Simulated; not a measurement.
## Rock-salt MgS

Level of theory: PBE (plane waves, PAW).

Run with plane-wave cutoff 500 eV, 6×8×1 k mesh (along the axes of the cell as run), gaussian smearing 0.02 eV, scalar-relativistic PAW data made under PBE.

Cell: relaxed at this level.

| Item | Result |
|---|---|
| surface energy of the (110) face | 0.89 J/m² |
| ionisation potential of the slab | 5.11 eV |

The slab of 16 atoms is relaxed and unreconstructed.

Computed values are for the static lattice.
